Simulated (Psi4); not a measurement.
# HF/3-21G run of BH3 (SMILES [H]B([H])[H])

Aim: the vertical singlet–triplet gap of BH3 at HF/3-21G, from 2 runs. 

The calculation is run with Psi4 1.11.

### Step 1. The molecule

The species is BH3 (4 atoms), meant as a singlet with charge 0. SMILES: `[H]B([H])[H]`. The coordinates come from a GFN2-xTB relaxation.

Bond lengths: B1–H2 1.164 Å, B1–H3 1.165 Å, B1–H4 1.165 Å. Angles: H2–B1–H3 120.0°, H2–B1–H4 120.0°, H3–B1–H4 120.0°.

### Step 2. A single-point energy at HF/3-21G

bh3.in reads:

```
memory 1.6 GB

molecule m {
  B      0.000060     0.000030    -0.001400
  H      1.163870    -0.030320     0.015280
  H     -0.555340     1.023410    -0.018650
  H     -0.608600    -0.993120     0.004770
  units angstrom
  symmetry c1
}

set basis 3-21G
set reference rhf
set puream true
set e_convergence 1e-09
set d_convergence 1e-08
set scf_type pk

e_tot, wfn = energy('hf', return_wfn=True)
```

Started as:

```console
psi4 -n 1 bh3.in bh3.out
```

bh3.out:

```text
[...]
  Running in c1 symmetry.
[...]
  Nuclear repulsion =    7.603081907704702
[...]
  Multiplicity = 1
[...]
  Nalpha       = 4
  Nbeta        = 4
[...]
    Number of basis functions: 15
[...]
   @RHF iter   1:   -26.23476974746833   -6.92258e-01   2.83906e-03 ADIIS/DIIS
[...]
   @RHF iter   7:   -26.23648401862754   -1.86517e-12   1.84205e-09 DIIS
[...]
    Orbital Energies [Eh]
    ---------------------
    Doubly Occupied:
       1A     -7.566523     2A     -0.712081     3A     -0.503564
       4A     -0.503516
[...]
  @RHF Final Energy:   -26.23648401862754
   => Energetics <=
    Nuclear Repulsion Energy =              7.6030819077047020
    One-Electron Energy =                 -49.1077630007589008
    Two-Electron Energy =                  15.2681970744266646
    Total Energy =                        -26.2364840186275359
[...]
 Multipole Moments:
 ------------------------------------------------------------------------------------
     Multipole            Electronic (a.u.)      Nuclear  (a.u.)        Total (a.u.)
 ------------------------------------------------------------------------------------
 L = 1.  Multiply by 2.5417464519 to convert [e a0] to [Debye]
 Dipole X            :          0.0003815           -0.0002010            0.0001805
 Dipole Y            :          0.0002017           -0.0000965            0.0001052
 Dipole Z            :         -0.0066460            0.0045023           -0.0021437
 Magnitude           :                                                    0.0021539
[...]
```

It took 2.9 s on 1 thread of Intel Xeon Platinum 8375C at 2.90GHz (Ice Lake), shared host; peak memory 0.18 GiB.

### Step 3. The triplet at the same level

bh3_ase.py reads:

```python
import numpy as np
from ase.calculators.psi4 import Psi4
from ase import Atoms

atoms = Atoms(['B', 'H', 'H', 'H'], positions=[
    [0.000060, 0.000030, -0.001400],
    [1.163870, -0.030320, 0.015280],
    [-0.555340, 1.023410, -0.018650],
    [-0.608600, -0.993120, 0.004770],
])
calc = Psi4(atoms=atoms, method='hf', basis='3-21G', memory='1600MB', num_threads=1, charge=0, multiplicity=3, label='calc', reference='uhf')
calc.psi4.set_options({'puream': True, 'e_convergence': 1e-09, 'd_convergence': 1e-08, 'scf_type': 'pk', 'maxiter': 200})
atoms.calc = calc

print(f'energy: {atoms.get_potential_energy():.6f} eV')
```

Started as:

```console
python bh3_ase.py
```

calc.dat:

```text
[...]
  Running in c1 symmetry.
[...]
  Nuclear repulsion =    7.603081907704702
[...]
  Multiplicity = 3
[...]
  Nalpha       = 5
  Nbeta        = 3
[...]
    Number of basis functions: 15
[...]
   @UHF iter   1:   -26.01740135649242   -4.74889e-01   7.59814e-03 DIIS/ADIIS
[...]
   @UHF iter  18:   -26.03263821014001   -4.97380e-14   4.47153e-09 DIIS
[...]
   @S^2 Observed:                2.007386034E+00
[...]
    Orbital Energies [Eh]
    ---------------------
    Alpha Occupied:
       1A     -7.557113     2A     -0.835240     3A     -0.610025
       4A     -0.517785     5A     -0.292159
    Alpha Virtual:
       6A      0.269321     7A      0.299845     8A      0.329983
       9A      0.549239    10A      0.592418    11A      0.625941
      12A      0.740525    13A      1.242241    14A      1.399516
      15A      1.431686
    Beta Occupied:
[...]
  @UHF Final Energy:   -26.03263821014001
   => Energetics <=
    Nuclear Repulsion Energy =              7.6030819077047020
    One-Electron Energy =                 -48.8218638389242159
    Two-Electron Energy =                  15.1861437210794943
    Total Energy =                        -26.0326382101400142
  UHF NO Occupations:
  HONO-2 :    3  A 1.9964343
  HONO-1 :    4  A 1.0000000
[...]
 Multipole Moments:
 ------------------------------------------------------------------------------------
     Multipole            Electronic (a.u.)      Nuclear  (a.u.)        Total (a.u.)
 ------------------------------------------------------------------------------------
 L = 1.  Multiply by 2.5417464519 to convert [e a0] to [Debye]
 Dipole X            :         -0.3173599           -0.0002010           -0.3175609
 Dipole Y            :         -0.5184668           -0.0000965           -0.5185632
 Dipole Z            :          0.0005022            0.0045023            0.0050045
 Magnitude           :                                                    0.6080936
[...]
```

On the terminal:

```text
Memory set to   1.490 GiB by Python driver.
  Threads set to 1 by Python driver.

  Memory set to   1.490 GiB by Python driver.
  Threads set to 1 by Python driver.
energy: -708.384168 eV
```

It took 3 s on 1 thread of Intel Xeon Platinum 8375C at 2.90GHz (Ice Lake), shared host; peak memory 0.19 GiB.

### Step 4. Results

Level: HF/3-21G.

| quantity | value |
| --- | --- |
| singlet: total energy | -26.23648 Eh |
| singlet: dipole moment | 0.01 D |
| singlet: HOMO energy | -13.70 eV |
| singlet: LUMO energy | 2.14 eV |
| singlet: HOMO–LUMO gap | 15.84 eV |
| triplet: total energy | -26.03264 Eh |
| triplet: dipole moment | 1.55 D |
| triplet: HOMO energy (highest over α and β) | -7.95 eV |
| triplet: LUMO energy (lowest over α and β) | -3.00 eV |
| triplet: ⟨S²⟩ | 2.007 |
| vertical energy of the triplet above the singlet | 5.547 eV |

**Reading.** At this shape the triplet lies 5.55 eV (128 kcal/mol) above the singlet.
